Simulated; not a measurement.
Molecule: C₂H₉BO₃Si, charge 0, multiplicity 1. SMILES: O([SiH](C)C)B(O)O
Coordinates optimised at B3LYP-D3(BJ)/def2-TZVP:
```
Si
O 1 1.6501
B 2 1.3722 1 142.62
O 3 1.3662 2 119.88 1 177.90
H 4 0.9613 3 111.89 2 -0.48
O 3 1.3696 4 116.12 5 179.74
H 6 0.9598 3 114.04 4 -180.00
H 1 1.4825 2 107.07 3 -117.45
C 1 1.8630 8 110.17 2 117.72
H 9 1.0916 1 110.93 8 -60.25
H 9 1.0924 10 108.00 1 121.89
H 9 1.0927 10 107.93 11 116.54
C 1 1.8743 8 108.97 2 -120.30
H 13 1.0928 1 109.88 8 -61.00
H 13 1.0929 14 106.96 1 -121.77
H 13 1.0935 14 107.06 15 -116.55
```
Charge 0, spin multiplicity 1.


Property: enthalpy of formation at 298 K (from the atomisation energy, B3LYP-D3(BJ)/def2-TZVP harmonic zero-point and thermal terms from the program, and the atoms' enthalpies of formation in the G2/97 table, which holds older values for B and Si; no spin-orbit terms, and no core term in the frozen-core levels), in kcal/mol. Cores are frozen in the correlated levels unless marked. Open shells are spin-unrestricted. No spin-orbit coupling. No relativistic terms. The coupled-cluster limit lacks core correlation, which all-electron functionals hold. Basis-set limits of correlation are two-point, X^-3; Hartree-Fock from the larger set.

```json
[
 {"level": "PBE0-D3(BJ)/def2-TZVP", "program": "unnamed code + dftd3", "enthalpy of formation at 298 K (kcal/mol)": "-272.8", "minus last row": "8.5"},
 {"level": "B2PLYP/def2-TZVPD", "program": "unnamed code", "enthalpy of formation at 298 K (kcal/mol)": "-257.8", "minus last row": "23.5"},
 {"level": "MP2/CBS(cc-pV(T+d)Z,cc-pV(Q+d)Z)", "program": "unnamed code", "enthalpy of formation at 298 K (kcal/mol)": "-313.5", "minus last row": "-32.2"},
 {"level": "SCS-MP2/cc-pV(D+d)Z", "program": "unnamed code", "enthalpy of formation at 298 K (kcal/mol)": "-169.1", "minus last row": "112.2"},
 {"level": "CCSD/aug-cc-pV(D+d)Z", "program": "unnamed code", "enthalpy of formation at 298 K (kcal/mol)": "-157.0", "minus last row": "124.3"},
 {"level": "CCSD(T)/aug-cc-pV(D+d)Z", "program": "unnamed code", "enthalpy of formation at 298 K (kcal/mol)": "-172.5", "minus last row": "108.8"},
 {"level": "CCSD(T)/CBS(cc-pV(T+d)Z,cc-pV(Q+d)Z)", "program": "unnamed code", "enthalpy of formation at 298 K (kcal/mol)": "-281.3", "minus last row": "0.0"}
]
```
